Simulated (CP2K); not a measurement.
# SiHCl (SMILES [SiH]Cl): PBE0/TZV2P-MOLOPT-PBE0-GTH (core potential)

What is the vertical singlet–triplet gap of SiHCl at PBE0/TZV2P-MOLOPT-PBE0-GTH (core potential)? 

Program for the calculation: CP2K 2026.2.

4 further runs of the same task are left out: 4 set aside as unsound or not needed.

## 1. The structure to begin with

SiHCl: 3 atoms, total charge 0, spin state singlet. As SMILES, `[SiH]Cl`. The shape is that of a PBE0-D4/def2-TZVP optimisation.

Bond lengths: Si1–Cl2 2.077 Å, Si1–H3 1.529 Å. Angles: Cl2–Si1–H3 94.7°.

## 2. The energy at PBE0/TZV2P-MOLOPT-PBE0-GTH (core potential)

Contents of job.inp:

```
&GLOBAL
  PROJECT job
  RUN_TYPE ENERGY
  PRINT_LEVEL MEDIUM
&END
&FORCE_EVAL
  METHOD Quickstep
  &DFT
    BASIS_SET_FILE_NAME BASIS_MOLOPT_UZH
    BASIS_SET_FILE_NAME BASIS_ADMM_UZH
    POTENTIAL_FILE_NAME POTENTIAL_UZH
    CHARGE 0
    MULTIPLICITY 1
    # Quickstep
    &QS
      METHOD GPW
      EPS_DEFAULT 1.0E-10
    &END
    &MGRID
      CUTOFF 400
      REL_CUTOFF 50
      NGRIDS 4
    &END
    # cluster boundary conditions
    &POISSON
      PERIODIC NONE
      POISSON_SOLVER MULTIPOLE
    &END
    # self-consistent field
    &SCF
      SCF_GUESS ATOMIC
      EPS_SCF 1.0E-06
      MAX_SCF 100
      ADDED_MOS 5
      &DIAGONALIZATION
        ALGORITHM STANDARD
      &END
      &MIXING
        METHOD DIRECT_P_MIXING
        ALPHA 0.4
      &END
    &END
    &XC
      &XC_FUNCTIONAL
        &PBE
          SCALE_X 0.75
          SCALE_C 1.0
        &END
      &END
      &HF
        FRACTION 0.25
        &SCREENING
          EPS_SCHWARZ 1.0E-09
          SCREEN_ON_INITIAL_P F
        &END
        &INTERACTION_POTENTIAL
          POTENTIAL_TYPE COULOMB
        &END
        &MEMORY
          MAX_MEMORY 1050
        &END
      &END
    &END
    &AUXILIARY_DENSITY_MATRIX_METHOD
      ADMM_TYPE ADMMS
      EXCH_CORRECTION_FUNC PBEX
    &END
    # extra output
    &PRINT
      &MOMENTS
        PERIODIC F
        REFERENCE COM
        MAX_MOMENT 1
      &END
      &MO ON
        ENERGIES T
        OCCUPATION_NUMBERS T
        NDIGITS 6
        &EACH
          QS_SCF 0
        &END
        ADD_LAST NUMERIC
      &END
      &HIRSHFELD OFF
      &END
    &END
  &END
  &SUBSYS
    &CELL
      ABC [angstrom] 9 8.5 8.2
      PERIODIC NONE
    &END
    &COORD
      Si    -0.548300     0.570970    -0.233910
      Cl     1.275420     0.352820     0.736230
      H     -0.727130    -0.923790    -0.502320
    &END
    &TOPOLOGY
      &CENTER_COORDINATES
      &END
    &END
    &KIND Si
      BASIS_SET ORB TZV2P-MOLOPT-PBE0-GTH-q4
      BASIS_SET AUX_FIT admm-tzp-q4
      POTENTIAL GTH-PBE0-q4
    &END
    &KIND Cl
      BASIS_SET ORB TZV2P-MOLOPT-PBE0-GTH-q7
      BASIS_SET AUX_FIT admm-tzp-q7
      POTENTIAL GTH-PBE0-q7
    &END
    &KIND H
      BASIS_SET ORB TZV2P-MOLOPT-PBE0-GTH-q1
      BASIS_SET AUX_FIT admm-tzp-q1
      POTENTIAL GTH-PBE0-q1
    &END
  &END
&END
```

Started as:

```sh
$ OMP_NUM_THREADS=1 cp2k.psmp -i job.inp > job.out 2>&1
```

Standard output, shortened:

```text
CP2K| version string:                                       CP2K version 2026.2
[...]
 GLOBAL| Method name                                                        CP2K
[...]
 GLOBAL| Run type                                                         ENERGY
[...]
 DFT| Spin restricted Kohn-Sham (RKS) calculation                            RKS
 DFT| Multiplicity                                                             1
[...]
 DFT| Charge                                                                   0
[...]
 FUNCTIONAL| PBE:
 QS| Method:                                                                 GPW
[...]
 QS| Density cutoff [a.u.]:                                                200.0
[...]
 QS| Relative density cutoff [a.u.]:                                        25.0
[...]
                             - Atoms:                                          3
[...]
                             - Spherical basis functions:                     72
[...]
 Number of electrons:                                                         12
[...]
     1 P_Mix/Diag. 0.40E+00    1.8     1.22121125       -18.6264827068 -1.86E+01
[...]
    16 DIIS/Diag.  0.42E-06    1.4     0.00000038       -19.4871067344 -9.30E-12
  *** SCF run converged in    16 steps ***
[...]
  Overlap energy of the core charge distribution:               0.00000000550614
  Self energy of the core charge distribution:                -44.99697885073100
  Core Hamiltonian energy:                                     10.27652995299217
  Hartree energy:                                              19.61851183789074
  Exchange-correlation energy:                                 -3.38335554836311
  Hartree-Fock Exchange energy:                                -1.00181413167264
  Total energy:                                               -19.48710673437771
[...]
                     Mulliken Population Analysis
 #  Atom  Element  Kind  Atomic population                           Net charge
       1     Si       1          3.656476                              0.343524
       2     Cl       2          7.276830                             -0.276830
       3     H        3          1.066694                             -0.066694
 # Total charge                             12.000000                  0.000000
[...]
  Dipole moment [Debye]
    X= -0.8387381E+00 Y= -0.2511852E+00 Z= -0.4950513E+00  Total=      1.0058088
 ENERGY| Total FORCE_EVAL ( QS ) energy [hartree]            -19.487106734377711
[...]
```

It took 25 s on 1 thread of Arm Neoverse V2, shared host; peak memory 0.67 GiB.

## 3. The triplet

Contents of molecule.xyz:

```xyz
3

Si    -0.548300     0.570970    -0.233910
Cl     1.275420     0.352820     0.736230
H     -0.727130    -0.923790    -0.502320
```

Contents of molecule.inp:

```
&FORCE_EVAL
  METHOD QUICKSTEP
  &DFT
    BASIS_SET_FILE_NAME BASIS_MOLOPT_UZH
    BASIS_SET_FILE_NAME BASIS_ADMM_UZH
    POTENTIAL_FILE_NAME POTENTIAL_UZH
    MULTIPLICITY 3
    UNRESTRICTED_KOHN_SHAM T
    &QS
      METHOD GPW
      EPS_DEFAULT 1.0E-10
    &END QS
    &MGRID
      CUTOFF 400
      REL_CUTOFF 50
      NGRIDS 4
    &END MGRID
    &POISSON
      PERIODIC NONE
      POISSON_SOLVER MULTIPOLE
    &END POISSON
    &SCF
      SCF_GUESS ATOMIC
      EPS_SCF 1.0E-06
      MAX_SCF 60
      ADDED_MOS 3
      &DIAGONALIZATION
        ALGORITHM STANDARD
      &END DIAGONALIZATION
      &MIXING
        METHOD DIRECT_P_MIXING
        ALPHA 0.4
      &END MIXING
    &END SCF
    &XC
      &XC_FUNCTIONAL
        &PBE
          SCALE_X 0.75
          SCALE_C 1.0
        &END PBE
      &END XC_FUNCTIONAL
      &HF
        FRACTION 0.25
        &SCREENING
          EPS_SCHWARZ 1.0E-09
        &END SCREENING
        &MEMORY
          MAX_MEMORY 1050
        &END MEMORY
      &END HF
    &END XC
    &AUXILIARY_DENSITY_MATRIX_METHOD
      ADMM_TYPE ADMMS
      EXCH_CORRECTION_FUNC PBEX
    &END AUXILIARY_DENSITY_MATRIX_METHOD
    &PRINT
      &MOMENTS
        PERIODIC F
        REFERENCE COM
        MAX_MOMENT 1
      &END MOMENTS
      &MO ON
        ENERGIES T
        OCCUPATION_NUMBERS T
        NDIGITS 6
        &EACH
          QS_SCF 0
        &END EACH
        ADD_LAST NUMERIC
      &END MO
      &HIRSHFELD OFF
      &END HIRSHFELD
    &END PRINT
  &END DFT
  &SUBSYS
    &CELL
      ABC 9 8.5 8.2
      PERIODIC NONE
    &END CELL
    &TOPOLOGY
      COORD_FILE_NAME molecule.xyz
      COORD_FILE_FORMAT XYZ
      &CENTER_COORDINATES
      &END CENTER_COORDINATES
    &END TOPOLOGY
    &KIND Si
      BASIS_SET ORB TZV2P-MOLOPT-PBE0-GTH-q4
      BASIS_SET AUX_FIT admm-tzp-q4
      POTENTIAL GTH-PBE0-q4
    &END KIND
    &KIND Cl
      BASIS_SET ORB TZV2P-MOLOPT-PBE0-GTH-q7
      BASIS_SET AUX_FIT admm-tzp-q7
      POTENTIAL GTH-PBE0-q7
    &END KIND
    &KIND H
      BASIS_SET ORB TZV2P-MOLOPT-PBE0-GTH-q1
      BASIS_SET AUX_FIT admm-tzp-q1
      POTENTIAL GTH-PBE0-q1
    &END KIND
  &END SUBSYS
&END FORCE_EVAL

&GLOBAL
  PROJECT molecule
  RUN_TYPE ENERGY
  PRINT_LEVEL MEDIUM
&END GLOBAL
```

Started as:

```sh
$ OMP_NUM_THREADS=1 cp2k.psmp molecule.inp > molecule.out
```

Standard output, shortened:

```text
CP2K| version string:                                       CP2K version 2026.2
[...]
 GLOBAL| Method name                                                        CP2K
[...]
 GLOBAL| Run type                                                         ENERGY
[...]
 DFT| Spin unrestricted (spin-polarized) Kohn-Sham calculation               UKS
 DFT| Multiplicity                                                             3
[...]
 DFT| Charge                                                                   0
[...]
 FUNCTIONAL| PBE:
 QS| Method:                                                                 GPW
[...]
 QS| Density cutoff [a.u.]:                                                200.0
[...]
 QS| Relative density cutoff [a.u.]:                                        25.0
[...]
                             - Atoms:                                          3
[...]
                             - Spherical basis functions:                     72
[...]
 Number of electrons:                                                          7
[...]
     1 P_Mix/Diag. 0.40E+00    4.2     0.65708284       -18.6435613281 -1.86E+01
[...]
    20 DIIS/Diag.  0.75E-06    3.8     0.00000090       -19.4344914201 -6.01E-12
  *** SCF run converged in    20 steps ***
[...]
  Overlap energy of the core charge distribution:               0.00000000550614
  Self energy of the core charge distribution:                -44.99697885073100
  Core Hamiltonian energy:                                     10.28970207022489
  Hartree energy:                                              19.66923190264783
  Exchange-correlation energy:                                 -3.38807513453463
  Hartree-Fock Exchange energy:                                -1.00837141322738
  Total energy:                                               -19.43449142011414
[...]
  Ideal and single determinant S**2 :                    2.000000       2.005156
[...]
                     Mulliken Population Analysis
 #  Atom  Element  Kind  Atomic population (alpha,beta) Net charge  Spin moment
       1     Si       1         2.705537     1.029154     0.265309     1.676383
       2     Cl       2         3.712274     3.556428    -0.268701     0.155846
       3     H        3         0.582189     0.414418     0.003393     0.167771
 # Total charge and spin        7.000000     5.000000    -0.000000     2.000000
[...]
 ENERGY| Total FORCE_EVAL ( QS ) energy [hartree]            -19.434491420114142
[...]
```

Wall time 77 s (1 thread of Arm Neoverse V2, shared host); peak memory 0.89 GiB.

## 4. What came out

At PBE0/TZV2P-MOLOPT-PBE0-GTH (core potential):

| quantity | value |
| --- | --- |
| singlet: total energy | -19.48711 Eh |
| singlet: dipole moment | 1.01 D |
| singlet: HOMO energy | -6.91 eV |
| singlet: LUMO energy | -2.87 eV |
| singlet: HOMO–LUMO gap | 4.04 eV |
| triplet: total energy | -19.43449 Eh |
| triplet: dipole moment | 1.33 D |
| triplet: HOMO energy (highest over α and β) | -5.49 eV |
| triplet: LUMO energy (lowest over α and β) | -4.17 eV |
| triplet: ⟨S²⟩ | 2.005 |
| vertical energy of the triplet above the singlet | 1.432 eV |

What this shows: At this shape the triplet lies 1.43 eV (138 kJ/mol) above the singlet.
